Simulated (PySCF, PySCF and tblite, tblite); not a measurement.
# C5H9N: conformers and averaged spectra, part 3 of 4

PySCF and tblite. Atoms count from 0. Earlier steps stand in the parts before.

## (16) Single-point energy, conformer 4: PBE0/def2-TZVP

The job: settings as JSON, then the geometry in Å.

```
{"job": {"xc": "PBE0", "basis": "def2-TZVP", "kind": "sp"}, "charge": 0, "multiplicity": 1}
C      1.490363     0.867285    -0.446674
C      0.664120    -0.342280    -0.858427
C     -0.103193    -0.999605     0.283774
C     -1.127074    -0.089344     0.972407
C     -2.128620     0.436822     0.051463
N     -2.907337     0.841370    -0.703298
H      2.076995     1.252357    -1.293866
H      0.860135     1.698013    -0.092066
H      2.198538     0.615388     0.359936
H     -0.046814    -0.053900    -1.652953
H      1.324060    -1.103098    -1.307678
H     -0.623909    -1.895104    -0.091467
H      0.601177    -1.348681     1.057676
H     -1.652215    -0.637714     1.770761
H     -0.630640     0.766480     1.458448
```

Log:

```text
coarse grid: 12072 points
cycle   1  E = -250.4258637235  dE =  4.539e-01  |g| = 4.939e-01  |ddm| = 2.715e+00
cycle   2  E = -250.2903165306  dE =  1.355e-01  |g| = 9.362e-01  |ddm| = 1.508e+00
cycle   3  E = -250.4816994713  dE = -1.914e-01  |g| = 1.696e-01  |ddm| = 1.076e+00
cycle   4  E = -250.4879236535  dE = -6.224e-03  |g| = 4.675e-02  |ddm| = 1.327e-01
cycle   5  E = -250.4884151441  dE = -4.915e-04  |g| = 9.293e-03  |ddm| = 4.977e-02
cycle   6  E = -250.4884358682  dE = -2.072e-05  |g| = 1.738e-03  |ddm| = 1.019e-02
cycle   7  E = -250.4884365338  dE = -6.656e-07  |g| = 5.070e-04  |ddm| = 2.207e-03
final grid: 115384 points
cycle   8  E = -250.4747607406  dE = -6.738e-05  |g| = 7.557e-03  |ddm| = 1.114e-01
cycle   9  E = -250.4747570947  dE =  3.646e-06  |g| = 8.358e-03  |ddm| = 1.516e-02
cycle  10  E = -250.4747745344  dE = -1.744e-05  |g| = 7.031e-04  |ddm| = 6.463e-03
cycle  11  E = -250.4747746197  dE = -8.532e-08  |g| = 4.001e-04  |ddm| = 1.217e-03
cycle  12  E = -250.4747746457  dE = -2.593e-08  |g| = 1.948e-04  |ddm| = 4.354e-04
cycle  13  E = -250.4747746537  dE = -8.083e-09  |g| = 3.025e-05  |ddm| = 1.372e-04
cycle  14  E = -250.4747746540  dE = -2.054e-10  |g| = 5.939e-06  |ddm| = 2.477e-05
converged SCF energy = -250.4747746540
```

It took 10 s on 1 thread of Arm Neoverse V2, shared host; peak memory 0.92 GiB.

This run: HOMO -9.17 eV, LUMO 0.50 eV; dipole 4.06 D.

## (17) Shieldings, conformer 5: PBE0/pcSseg-1

The job: settings as JSON, then the geometry in Å.

```
{"job": {"xc": "PBE0", "basis": "pcSseg-1", "kind": "nmr", "pop": false}, "charge": 0, "multiplicity": 1}
C      1.451977     0.874771    -0.074655
C      1.065146    -0.563312    -0.387969
C     -0.340536    -0.764013    -0.946462
C     -1.487928    -0.444296     0.020543
C     -1.728733     0.977173     0.244088
N     -1.932634     2.105096     0.406302
H      2.506996     0.935665     0.232419
H      1.321686     1.524638    -0.954472
H      0.848059     1.306066     0.736936
H      1.776610    -0.976621    -1.122571
H      1.180935    -1.185561     0.517574
H     -0.471292    -0.172052    -1.868247
H     -0.456524    -1.819508    -1.240262
H     -2.430254    -0.869675    -0.361948
H     -1.307922    -0.920379     0.999708
```

Log:

```text
coarse grid: 12072 points
cycle   1  E = -250.2573433818  dE =  4.629e-01  |g| = 4.768e-01  |ddm| = 3.289e+00
cycle   2  E = -250.1218772606  dE =  1.355e-01  |g| = 9.269e-01  |ddm| = 1.125e+00
cycle   3  E = -250.3115807325  dE = -1.897e-01  |g| = 1.540e-01  |ddm| = 7.275e-01
cycle   4  E = -250.3169234141  dE = -5.343e-03  |g| = 3.933e-02  |ddm| = 1.283e-01
cycle   5  E = -250.3172717608  dE = -3.483e-04  |g| = 7.143e-03  |ddm| = 3.666e-02
cycle   6  E = -250.3172836442  dE = -1.188e-05  |g| = 1.694e-03  |ddm| = 7.294e-03
cycle   7  E = -250.3172842820  dE = -6.377e-07  |g| = 4.265e-04  |ddm| = 1.712e-03
final grid: 115384 points
cycle   8  E = -250.3533082548  dE = -2.951e-05  |g| = 7.293e-03  |ddm| = 2.317e-02
cycle   9  E = -250.3533044662  dE =  3.789e-06  |g| = 8.318e-03  |ddm| = 1.256e-02
cycle  10  E = -250.3533220559  dE = -1.759e-05  |g| = 4.852e-04  |ddm| = 6.626e-03
cycle  11  E = -250.3533221100  dE = -5.404e-08  |g| = 1.267e-04  |ddm| = 5.481e-04
cycle  12  E = -250.3533221120  dE = -2.025e-09  |g| = 9.056e-05  |ddm| = 1.467e-04
cycle  13  E = -250.3533221135  dE = -1.536e-09  |g| = 3.408e-05  |ddm| = 7.026e-05
cycle  14  E = -250.3533221138  dE = -2.518e-10  |g| = 4.042e-06  |ddm| = 2.460e-05
converged SCF energy = -250.3533221138

GIAO shielding tensors (ppm)
atom      isotropic    diamagn.    paramagn.     s11        s22        s33       span
  0 C      169.492     248.292     -78.800    158.096    169.090    181.289     23.193
  1 C      157.234     246.778     -89.544    150.075    153.191    168.435     18.360
  2 C      155.436     247.180     -91.744    151.038    152.829    162.442     11.403
  3 C      166.511     248.909     -82.398    156.253    165.307    177.973     21.721
  4 C       58.061     260.754    -202.692    -62.610    -55.045    291.839    354.449
  5 N      -40.617     339.347    -379.964   -209.195   -204.292    291.636    500.831
  6 H       30.101      28.997       1.103     25.651     27.338     37.312     11.662
  7 H       30.323      30.653      -0.330     26.828     28.222     35.919      9.091
  8 H       29.511      31.974      -2.462     24.614     29.377     34.543      9.930
  9 H       29.642      29.904      -0.262     24.283     28.367     36.277     11.994
 10 H       30.027      31.081      -1.054     25.893     28.705     35.484      9.591
 11 H       29.792      30.728      -0.936     25.983     28.732     34.660      8.677
 12 H       29.749      30.155      -0.406     24.205     28.691     36.350     12.145
 13 H       28.982      26.940       2.042     23.717     27.767     35.460     11.743
 14 H       29.457      29.512      -0.055     25.649     27.964     34.757      9.108
```

Run time: 9.5 s. Hardware: 1 thread of Arm Neoverse V2, shared host; peak memory 0.78 GiB.

Key values: HOMO -8.95 eV, LUMO 0.59 eV; dipole 4.03 D.

## (18) Single-point energy, conformer 5: PBE0/def2-TZVP

Changed since step 17:

```diff
@@ -1,2 +1,2 @@
-{"job": {"xc": "PBE0", "basis": "pcSseg-1", "kind": "nmr", "pop": false}, "charge": 0, "multiplicity": 1}
+{"job": {"xc": "PBE0", "basis": "def2-TZVP", "kind": "sp"}, "charge": 0, "multiplicity": 1}
 C      1.451977     0.874771    -0.074655
```

Log:

```text
coarse grid: 12072 points
cycle   1  E = -250.4235603567  dE =  4.522e-01  |g| = 4.965e-01  |ddm| = 2.710e+00
cycle   2  E = -250.2854401039  dE =  1.381e-01  |g| = 9.435e-01  |ddm| = 1.569e+00
cycle   3  E = -250.4800526400  dE = -1.946e-01  |g| = 1.705e-01  |ddm| = 1.124e+00
cycle   4  E = -250.4863272627  dE = -6.275e-03  |g| = 4.733e-02  |ddm| = 1.313e-01
cycle   5  E = -250.4868342852  dE = -5.070e-04  |g| = 8.738e-03  |ddm| = 4.625e-02
cycle   6  E = -250.4868521245  dE = -1.784e-05  |g| = 1.843e-03  |ddm| = 8.830e-03
cycle   7  E = -250.4868528562  dE = -7.317e-07  |g| = 5.619e-04  |ddm| = 2.190e-03
final grid: 115384 points
cycle   8  E = -250.4727452107  dE = -6.752e-05  |g| = 7.435e-03  |ddm| = 8.204e-02
cycle   9  E = -250.4727417616  dE =  3.449e-06  |g| = 8.220e-03  |ddm| = 1.400e-02
cycle  10  E = -250.4727585892  dE = -1.683e-05  |g| = 6.192e-04  |ddm| = 6.678e-03
cycle  11  E = -250.4727586776  dE = -8.835e-08  |g| = 1.659e-04  |ddm| = 7.063e-04
cycle  12  E = -250.4727586835  dE = -5.988e-09  |g| = 6.178e-05  |ddm| = 1.878e-04
cycle  13  E = -250.4727586843  dE = -7.243e-10  |g| = 2.766e-05  |ddm| = 5.582e-05
converged SCF energy = -250.4727586843
```

Run time: 9.7 s. Hardware: 1 thread of Arm Neoverse V2, shared host; peak memory 0.92 GiB.

Key values: HOMO -8.90 eV, LUMO 0.46 eV; dipole 4.10 D.

## (19) Couplings, conformer 1: B3LYP/pcSseg-1+pcJ-1

The job: settings as JSON, then the geometry in Å.

```
{"job": {"xc": "B3LYP", "basis": {"default": "pcSseg-1", "H": "pcJ-1"}, "nuclei": ["H", "F", "P", "Si", "B"], "kind": "j"}, "charge": 0, "multiplicity": 1}
C     -2.082948    -0.476573     0.042741
C     -0.623171    -0.370151     0.453472
C      0.164351     0.606693    -0.408105
C      1.636195     0.734222    -0.006303
C      2.378305    -0.513705    -0.151099
N      2.947864    -1.513536    -0.276092
H     -2.592380     0.498062     0.111002
H     -2.179945    -0.827738    -0.997012
H     -2.630064    -1.183457     0.683711
H     -0.553942    -0.056361     1.510181
H     -0.147140    -1.364222     0.401876
H      0.104436     0.304050    -1.466932
H     -0.289135     1.609865    -0.347001
H      2.141007     1.500310    -0.616124
H      1.722155     1.060530     1.043775
```

Log:

```text
coarse grid: 12072 points
cycle   1  E = -250.5644730478  dE =  4.174e-01  |g| = 5.322e-01  |ddm| = 2.954e+00
cycle   2  E = -250.3830861450  dE =  1.814e-01  |g| = 1.050e+00  |ddm| = 1.314e+00
cycle   3  E = -250.6278983106  dE = -2.448e-01  |g| = 2.076e-01  |ddm| = 8.955e-01
cycle   4  E = -250.6376992619  dE = -9.801e-03  |g| = 4.302e-02  |ddm| = 1.626e-01
cycle   5  E = -250.6381068453  dE = -4.076e-04  |g| = 1.116e-02  |ddm| = 4.557e-02
cycle   6  E = -250.6381371540  dE = -3.031e-05  |g| = 2.098e-03  |ddm| = 1.134e-02
cycle   7  E = -250.6381381065  dE = -9.525e-07  |g| = 5.439e-04  |ddm| = 1.705e-03
final grid: 115384 points
cycle   8  E = -250.6870376499  dE = -3.629e-05  |g| = 5.699e-03  |ddm| = 2.153e-02
cycle   9  E = -250.6870336902  dE =  3.960e-06  |g| = 6.893e-03  |ddm| = 9.466e-03
cycle  10  E = -250.6870458102  dE = -1.212e-05  |g| = 8.762e-04  |ddm| = 5.318e-03
cycle  11  E = -250.6870459334  dE = -1.232e-07  |g| = 4.622e-04  |ddm| = 8.862e-04
cycle  12  E = -250.6870459754  dE = -4.206e-08  |g| = 1.090e-04  |ddm| = 3.227e-04
cycle  13  E = -250.6870459783  dE = -2.838e-09  |g| = 1.905e-05  |ddm| = 9.045e-05
cycle  14  E = -250.6870459783  dE = -7.907e-11  |g| = 4.074e-06  |ddm| = 1.524e-05
converged SCF energy = -250.6870459783

Indirect spin-spin couplings (Hz)
  i      j    bonds     total        FC       PSO       DSO        SD
  6 H    7 H    2    -13.735   -13.596     2.370    -2.508         -
  6 H    8 H    2    -14.448   -14.288     2.449    -2.609         -
  6 H    9 H    3      4.192     4.329     0.444    -0.581         -
  6 H   10 H    3     16.302    16.711     2.374    -2.783         -
  6 H   11 H    4     -0.358    -0.240     0.358    -0.476         -
  6 H   13 H    5     -0.221    -0.117     0.686    -0.790         -
  7 H    8 H    2    -14.688   -14.529     2.439    -2.598         -
  7 H    9 H    3     16.151    16.570     2.392    -2.811         -
  7 H   10 H    3      4.342     4.459     0.379    -0.495         -
  7 H   12 H    4     -0.378    -0.248     0.417    -0.547         -
  7 H   13 H    5     -0.202    -0.088     0.734    -0.848         -
  8 H    9 H    3      3.815     3.944     0.357    -0.486         -
  8 H   10 H    3      3.810     3.927     0.337    -0.454         -
  8 H   11 H    4     -0.514    -0.286     1.249    -1.477         -
  8 H   12 H    4     -0.536    -0.303     1.260    -1.493         -
  8 H   14 H    5     -0.227    -0.113     0.703    -0.817         -
  9 H   10 H    2    -14.888   -14.894     1.813    -1.808         -
  9 H   11 H    3     14.454    14.855     2.337    -2.738         -
  9 H   12 H    3      4.435     4.523     0.306    -0.394         -
  9 H   13 H    4     -0.538    -0.336     1.218    -1.420         -
 10 H   11 H    3      4.270     4.341     0.259    -0.331         -
 10 H   12 H    3     14.925    15.327     2.330    -2.731         -
 10 H   13 H    4     -0.758    -0.520     1.356    -1.594         -
 10 H   14 H    4     -0.384    -0.283     0.308    -0.409         -
 11 H   12 H    2    -14.983   -14.969     1.880    -1.893         -
 11 H   13 H    3      3.402     3.478     0.279    -0.355         -
 11 H   14 H    3     15.375    15.743     2.359    -2.727         -
 12 H   13 H    3      4.732     4.773     0.110    -0.152         -
 12 H   14 H    3      4.073     4.140     0.305    -0.372         -
 13 H   14 H    2    -19.203   -19.143     2.052    -2.112         -
```

Wall time 15 s (1 thread of Arm Neoverse V2, shared host); peak memory 0.84 GiB.

Key values: HOMO -8.92 eV, LUMO 0.32 eV; dipole 3.99 D.

## (20) Couplings, conformer 2: B3LYP/pcSseg-1+pcJ-1

The job: settings as JSON, then the geometry in Å.

```
{"job": {"xc": "B3LYP", "basis": {"default": "pcSseg-1", "H": "pcJ-1"}, "nuclei": ["H", "F", "P", "Si", "B"], "kind": "j"}, "charge": 0, "multiplicity": 1}
C     -2.153728     0.303503    -0.637204
C     -0.930352    -0.482122    -0.194336
C      0.348629     0.342090    -0.225383
C      1.570215    -0.462931     0.222394
C      2.805946     0.309229     0.194290
N      3.776154     0.939150     0.162892
H     -2.038423     0.675332    -1.667866
H     -3.062930    -0.315324    -0.606279
H     -2.323547     1.177881     0.011221
H     -1.086943    -0.871483     0.827230
H     -0.804839    -1.370831    -0.838038
H      0.522839     0.727929    -1.243729
H      0.241195     1.227844     0.422895
H      1.426201    -0.844004     1.247334
H      1.705170    -1.348276    -0.421191
```

Log:

```text
coarse grid: 12072 points
cycle   1  E = -250.5644751353  dE =  4.191e-01  |g| = 5.318e-01  |ddm| = 2.989e+00
cycle   2  E = -250.3808723165  dE =  1.836e-01  |g| = 1.057e+00  |ddm| = 1.375e+00
cycle   3  E = -250.6278875973  dE = -2.470e-01  |g| = 2.033e-01  |ddm| = 9.470e-01
cycle   4  E = -250.6373098320  dE = -9.422e-03  |g| = 4.326e-02  |ddm| = 1.612e-01
cycle   5  E = -250.6377230968  dE = -4.133e-04  |g| = 1.187e-02  |ddm| = 4.993e-02
cycle   6  E = -250.6377579679  dE = -3.487e-05  |g| = 1.922e-03  |ddm| = 1.207e-02
cycle   7  E = -250.6377587302  dE = -7.623e-07  |g| = 6.279e-04  |ddm| = 1.647e-03
final grid: 115384 points
cycle   8  E = -250.6870621658  dE = -3.310e-05  |g| = 5.504e-03  |ddm| = 1.861e-02
cycle   9  E = -250.6870587488  dE =  3.417e-06  |g| = 6.570e-03  |ddm| = 9.069e-03
cycle  10  E = -250.6870698410  dE = -1.109e-05  |g| = 4.766e-04  |ddm| = 5.054e-03
cycle  11  E = -250.6870698714  dE = -3.040e-08  |g| = 3.470e-04  |ddm| = 6.840e-04
cycle  12  E = -250.6870698917  dE = -2.031e-08  |g| = 1.499e-04  |ddm| = 2.959e-04
cycle  13  E = -250.6870698967  dE = -4.992e-09  |g| = 2.011e-05  |ddm| = 1.059e-04
cycle  14  E = -250.6870698968  dE = -8.748e-11  |g| = 4.418e-06  |ddm| = 1.663e-05
converged SCF energy = -250.6870698968

Indirect spin-spin couplings (Hz)
  i      j    bonds     total        FC       PSO       DSO        SD
  6 H    7 H    2    -14.542   -14.379     2.457    -2.620         -
  6 H    8 H    2    -13.950   -13.809     2.374    -2.515         -
  6 H    9 H    3     16.231    16.655     2.415    -2.839         -
  6 H   10 H    3      4.248     4.386     0.452    -0.590         -
  6 H   12 H    4     -0.376    -0.256     0.379    -0.500         -
  7 H    8 H    2    -14.550   -14.387     2.457    -2.620         -
  7 H    9 H    3      3.793     3.926     0.388    -0.521         -
  7 H   10 H    3      3.814     3.947     0.386    -0.519         -
  7 H   11 H    4     -0.524    -0.296     1.251    -1.479         -
  7 H   12 H    4     -0.525    -0.297     1.252    -1.480         -
  7 H   13 H    5     -0.230    -0.124     0.692    -0.797         -
  7 H   14 H    5     -0.229    -0.124     0.690    -0.795         -
  8 H    9 H    3      4.264     4.402     0.451    -0.589         -
  8 H   10 H    3     16.244    16.668     2.415    -2.838         -
  8 H   11 H    4     -0.377    -0.256     0.381    -0.502         -
  8 H   12 H    4     -0.150    -0.316    -1.086     1.252         -
  9 H   10 H    2    -14.644   -14.630     1.910    -1.924         -
  9 H   11 H    3     14.646    15.053     2.350    -2.757         -
  9 H   12 H    3      4.313     4.402     0.320    -0.409         -
  9 H   14 H    4     -0.353    -0.273     0.286    -0.367         -
 10 H   11 H    3      4.314     4.402     0.318    -0.407         -
 10 H   12 H    3     14.635    15.042     2.350    -2.757         -
 10 H   13 H    4     -0.355    -0.273     0.293    -0.375         -
 11 H   12 H    2    -14.921   -14.929     1.813    -1.804         -
 11 H   13 H    3     15.426    15.796     2.363    -2.733         -
 11 H   14 H    3      4.452     4.527     0.320    -0.395         -
 12 H   13 H    3      4.524     4.597     0.314    -0.387         -
 12 H   14 H    3     15.432    15.802     2.363    -2.733         -
 13 H   14 H    2    -19.011   -18.978     1.967    -2.000         -
```

It took 15 s on 1 thread of Arm Neoverse V2, shared host; peak memory 0.85 GiB.

This run: HOMO -8.96 eV, LUMO 0.41 eV; dipole 4.27 D.

(Continued in part 4 of 4.)
